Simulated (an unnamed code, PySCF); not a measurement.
System: BH, net charge 0, singlet state. 
Geometry from a B3LYP-D3(BJ)/def2-TZVP (unnamed code) optimisation:
```
B
H 1 1.2331
```
Charge 0, spin multiplicity 1.

Dipole moments at this geometry, in debye (magnitudes).

```json
[
 {"level": "M06-L/def2-TZVPD", "program": "PySCF", "dipole (D)": "1.48"},
 {"level": "B3LYP/def2-TZVPD", "program": "PySCF", "dipole (D)": "1.57"},
 {"level": "M06-2X/def2-TZVPD", "program": "PySCF", "dipole (D)": "1.57"},
 {"level": "MN15/def2-TZVPD", "program": "PySCF", "dipole (D)": "1.51"},
 {"level": "CAM-B3LYP/def2-TZVPD", "program": "unnamed code", "dipole (D)": "1.62"},
 {"level": "CCSD(T)/aug-cc-pVDZ", "program": "unnamed code", "dipole (D)": "1.34"}
]
```
